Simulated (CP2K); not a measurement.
**RM1 run of C5H9 (SMILES C=[C]CCC)**

What is the vertical doublet–quartet gap of C5H9 at RM1? 

The results are computed with CP2K 2026.2.

2 further runs of the same task are left out: 1 that didn't finish, 1 set aside as unsound or not needed.

## 1. Starting point

C5H9: 14 atoms, total charge 0, spin state doublet. SMILES: `C=[C]CCC`. The shape is that of a GFN2-xTB optimisation. This is one conformer, not always the lowest.

Bond lengths: C1–C2 1.293 Å, C2–C3 1.455 Å, C3–C4 1.544 Å, C4–C5 1.522 Å, C1–H6 1.080 Å, C1–H7 1.094 Å, C3–H8 1.095 Å, C3–H9 1.095 Å, C4–H10 1.092 Å, C4–H11 1.092 Å, C5–H12 1.088 Å, C5–H13 1.088 Å, C5–H14 1.088 Å. Some angles: C1–C2–C3 143.1°, C2–C3–C4 113.3°, C3–C4–C5 111.2°, C2–C1–H6 122.2°, C2–C1–H7 124.1°, C2–C3–H8 109.1°, C2–C3–H9 109.0°, C4–C3–H8 108.9°, C4–C3–H9 108.9°, C3–C4–H10 108.8°.

## 2. Energy and forces at RM1

Contents of cp2k_ase.py:

```python
import numpy as np
from ase import Atoms
from ase.calculators.cp2k import CP2K

atoms = Atoms(['C', 'C', 'C', 'C', 'C', 'H', 'H', 'H', 'H', 'H', 'H', 'H', 'H', 'H'],
              positions=[(-1.198710, 2.097560, 0.983140),
                         (-0.853620, 0.898870, 1.324960),
                         (-0.196550, -0.304700, 0.839870),
                         (0.294690, -0.185670, -0.618920),
                         (0.989550, -1.461810, -1.071790),
                         (-1.713190, 2.762890, 1.660710),
                         (-1.003170, 2.534400, -0.000410),
                         (-0.892640, -1.146690, 0.911870),
                         (0.659200, -0.528940, 1.485270),
                         (-0.561840, 0.021000, -1.263200),
                         (0.983030, 0.658370, -0.690950),
                         (1.317740, -1.368250, -2.104920),
                         (0.314170, -2.312380, -1.002870),
                         (1.861340, -1.664650, -0.452760)])
atoms.set_cell([15.6, 17.1, 15.8])
atoms.center()
cp2k_input = """
&FORCE_EVAL
    METHOD Quickstep
    &DFT
        CHARGE 0
        MULTIPLICITY 2
        SPIN_POLARIZED T
        &QS
            METHOD RM1
            EPS_DEFAULT 1.0E-10
            &SE
                &COULOMB
                    CUTOFF [angstrom] 50
                    RC_RANGE [angstrom] 0
                &END COULOMB
                &EXCHANGE
                    CUTOFF [angstrom] 50
                    RC_RANGE [angstrom] 0
                &END EXCHANGE
            &END SE
        &END QS
        &POISSON
            PERIODIC NONE
            POISSON_SOLVER ANALYTIC
        &END POISSON
        &SCF
            SCF_GUESS ATOMIC
            EPS_SCF 1.0E-06
            MAX_SCF 40
            &OT ON
                MINIMIZER DIIS
                PRECONDITIONER FULL_ALL
            &END OT
            &OUTER_SCF
                EPS_SCF 1.0E-06
                MAX_SCF 8
            &END OUTER_SCF
        &END SCF
        &PRINT
            &MOMENTS
                PERIODIC F
                REFERENCE COM
                MAX_MOMENT 1
            &END MOMENTS
            &MO_CUBES
                NLUMO 1
                NHOMO -1
                WRITE_CUBE F
            &END MO_CUBES
            &HIRSHFELD OFF
            &END HIRSHFELD
        &END PRINT
    &END DFT
    &SUBSYS
    &END SUBSYS
&END FORCE_EVAL
"""
cp2k = CP2K(command="cp2k.psmp -s", label="gas", inp=cp2k_input, basis_set=None, basis_set_file=None, potential_file=None, pseudo_potential=None, xc=None, cutoff=None, max_scf=None, charge=None, uks=False,
            force_eval_method=None, print_level="LOW", poisson_solver=None, stress_tensor=False)
atoms.calc = cp2k
print("E / eV:", round(atoms.get_potential_energy(), 6))
forces = atoms.get_forces()
print(np.array2string(forces, precision=5, suppress_small=True))
print("largest force / (eV/A): %.4f" % np.linalg.norm(forces, axis=1).max())
```

Run with:

```
$ OMP_NUM_THREADS=1 python cp2k_ase.py
```

Output:

```text
E / eV: -752.607198
[[-0.0885   0.03575  0.21179]
 [ 0.64508 -0.45443 -1.25635]
 [-0.22195  0.58352 -0.00844]
 [-0.16744 -0.21905  0.70805]
 [-0.33056  0.50678  0.32455]
 [-0.09628  0.15945  0.08279]
 [-0.02419 -0.08858  0.1535 ]
 [-0.31221 -0.4316   0.20483]
 [ 0.31562 -0.18026  0.43293]
 [-0.37309  0.26135 -0.40859]
 [ 0.26522  0.52622 -0.17532]
 [ 0.16383 -0.09521 -0.34486]
 [-0.10534 -0.39218 -0.04102]
 [ 0.32981 -0.21175  0.11614]]
largest force / (eV/A): 1.4836
```

gas.out (excerpt; [...] marks lines left out):

```text
CP2K| version string:                                       CP2K version 2026.2
[...]
 GLOBAL| Method name                                                        CP2K
[...]
 GLOBAL| Run type                                                   ENERGY_FORCE
[...]
 *** WARNING in qs_kind_types.F:2264 :: Information provided in the input ***
 *** file regarding BASIS for KIND <C> will be ignored!                   ***
 *** WARNING in qs_kind_types.F:2264 :: Information provided in the input ***
 *** file regarding BASIS for KIND <H> will be ignored!                   ***
[...]
                             - Atoms:                                         14
[...]
                             - Spherical basis functions:                     29
[...]
 Number of electrons:                                                         15
[...]
     1 OT DIIS     0.15E+00    0.0     0.16931690       -20.9096026507 -2.09E+01
[...]
    14 OT DIIS     0.15E+00    0.0     0.00000078       -27.6578068144 -3.98E-10
  *** SCF run converged in    14 steps ***
  Core-core repulsion energy [eV]:                           2168.39591198671815
  Core Hamiltonian energy [eV]:                             -1143.30481064508149
  Two-electron integral energy [eV]:                        -3555.39659839808019
  Electronic energy [eV]:                                   -2921.00310984412135
  Total energy [eV]:                                         -752.60719785740309
  Atomic reference energy [eV]:                               754.36947813234326
  Heat of formation [kcal/mol]:                                40.63915179330198
[...]
 SE_DIPOLE| Moment [Debye]         -0.44152111       0.33344658       0.82191543
 SE_DIPOLE| Derivative [a.u.]       0.00000000       0.00000000       0.00000000
 *** WARNING in qs_scf_post_se.F:140 :: Printing of MO cube files not ***
 *** implemented for Semi-Empirical method.                           ***
 ENERGY| Total FORCE_EVAL ( QS ) energy [hartree]            -27.657806814693686
[...]
```

It took 2.7 s on 1 thread of AMD EPYC 7R43 (Zen 3), shared host; peak memory 0.18 GiB.

## 3. The quartet, same level

Contents of job.py:

```python
import numpy as np
from ase import Atoms
from ase.calculators.cp2k import CP2K

atoms = Atoms(['C', 'C', 'C', 'C', 'C', 'H', 'H', 'H', 'H', 'H', 'H', 'H', 'H', 'H'],
              positions=[(-1.198710, 2.097560, 0.983140),
                         (-0.853620, 0.898870, 1.324960),
                         (-0.196550, -0.304700, 0.839870),
                         (0.294690, -0.185670, -0.618920),
                         (0.989550, -1.461810, -1.071790),
                         (-1.713190, 2.762890, 1.660710),
                         (-1.003170, 2.534400, -0.000410),
                         (-0.892640, -1.146690, 0.911870),
                         (0.659200, -0.528940, 1.485270),
                         (-0.561840, 0.021000, -1.263200),
                         (0.983030, 0.658370, -0.690950),
                         (1.317740, -1.368250, -2.104920),
                         (0.314170, -2.312380, -1.002870),
                         (1.861340, -1.664650, -0.452760)])
atoms.set_cell([15.6, 17.1, 15.8])
atoms.center()
inp = """
&FORCE_EVAL
  METHOD QS
  &DFT
    CHARGE 0
    MULTIPLICITY 4
    UKS T
    &QS
      METHOD RM1
      EPS_DEFAULT 1.0E-10
      &SE
        &COULOMB
          CUTOFF [angstrom] 50
          RC_RANGE [angstrom] 0
        &END COULOMB
        &EXCHANGE
          CUTOFF [angstrom] 50
          RC_RANGE [angstrom] 0
        &END EXCHANGE
      &END SE
    &END QS
    # cluster boundary conditions
    &POISSON
      PERIODIC NONE
      POISSON_SOLVER ANALYTIC
    &END POISSON
    # self-consistent field
    &SCF
      SCF_GUESS ATOMIC
      EPS_SCF 1.0E-06
      MAX_SCF 50
      &OT ON
        MINIMIZER DIIS
        PRECONDITIONER FULL_ALL
      &END OT
      &OUTER_SCF
        EPS_SCF 1.0E-06
        MAX_SCF 5
      &END OUTER_SCF
    &END SCF
    # extra output
    &PRINT
      &MOMENTS
        PERIODIC F
        REFERENCE COM
        MAX_MOMENT 1
      &END MOMENTS
      &MO_CUBES
        NLUMO 3
        NHOMO -1
        WRITE_CUBE F
      &END MO_CUBES
      &HIRSHFELD OFF
      &END HIRSHFELD
    &END PRINT
  &END DFT
  &SUBSYS
  &END SUBSYS
&END FORCE_EVAL
"""
cp2k = CP2K(command="cp2k.psmp -s", label="mol", inp=inp, basis_set=None, basis_set_file=None, potential_file=None, pseudo_potential=None, xc=None, cutoff=None, max_scf=None, charge=None, uks=False,
            force_eval_method=None, print_level="LOW", poisson_solver=None, stress_tensor=False)
atoms.calc = cp2k
e = atoms.get_potential_energy()
f = atoms.get_forces()
print(f"energy = {e:.6f} eV")
print("forces (eV/angstrom):")
for s, v in zip(atoms.get_chemical_symbols(), f):
    print(f"{s:2s} {v[0]:10.5f} {v[1]:10.5f} {v[2]:10.5f}")
```

Run with:

```
$ OMP_NUM_THREADS=1 python job.py
```

Output:

```text
energy = -750.092933 eV
forces (eV/angstrom):
C    -2.49501    8.53363   -2.32463
C     3.27233   -9.38224    1.13406
C    -0.43593    1.13353   -0.01961
C    -0.16518   -0.23188    0.71709
C    -0.32845    0.50958    0.31570
H    -0.09452    0.11715    0.12824
H    -0.01005   -0.13688    0.16833
H    -0.34806   -0.44469    0.24631
H     0.32042   -0.17746    0.48931
H    -0.36943    0.25828   -0.40892
H     0.26528    0.52168   -0.17709
H     0.16477   -0.09748   -0.34485
H    -0.10555   -0.39175   -0.04052
H     0.32937   -0.21146    0.11657
```

mol.out (excerpt; [...] marks lines left out):

```text
CP2K| version string:                                       CP2K version 2026.2
[...]
 GLOBAL| Method name                                                        CP2K
[...]
 GLOBAL| Run type                                                   ENERGY_FORCE
[...]
 *** WARNING in qs_kind_types.F:2264 :: Information provided in the input ***
 *** file regarding BASIS for KIND <C> will be ignored!                   ***
 *** WARNING in qs_kind_types.F:2264 :: Information provided in the input ***
 *** file regarding BASIS for KIND <H> will be ignored!                   ***
[...]
                             - Atoms:                                         14
[...]
                             - Spherical basis functions:                     29
[...]
 Number of electrons:                                                         16
[...]
     1 OT DIIS     0.15E+00    0.0     0.16673007       -20.9730019161 -2.10E+01
[...]
    45 OT DIIS     0.15E+00    0.0     0.00000097       -27.5654092774 -4.06E-10
  *** SCF run converged in    45 steps ***
  Core-core repulsion energy [eV]:                           2168.39591198671815
  Core Hamiltonian energy [eV]:                             -1139.25247232881202
  Two-electron integral energy [eV]:                        -3558.47274533878954
  Electronic energy [eV]:                                   -2918.48884499820633
  Total energy [eV]:                                         -750.09293301148841
  Atomic reference energy [eV]:                               754.36947813234326
  Heat of formation [kcal/mol]:                                98.61948112835155
[...]
 SE_DIPOLE| Moment [Debye]         -0.36338156       0.04899633       0.91125531
 SE_DIPOLE| Derivative [a.u.]       0.00000000       0.00000000       0.00000000
 *** WARNING in qs_scf_post_se.F:140 :: Printing of MO cube files not ***
 *** implemented for Semi-Empirical method.                           ***
 ENERGY| Total FORCE_EVAL ( QS ) energy [hartree]            -27.565409277881933
[...]
```

It took 3.6 s on 1 thread of AMD EPYC 7R43 (Zen 3), shared host; peak memory 0.18 GiB.

## 4. Results

Level: RM1.

| quantity | value |
| --- | --- |
| doublet: total energy | -27.65781 Eh |
| doublet: dipole moment | 0.99 D |
| doublet: heat of formation | 40.6 kcal/mol |
| quartet: total energy | -27.56541 Eh |
| quartet: dipole moment | 0.98 D |
| quartet: heat of formation | 98.6 kcal/mol |
| vertical energy of the quartet above the doublet | 2.514 eV |

At this shape the quartet lies 2.51 eV (58 kcal/mol) above the doublet.
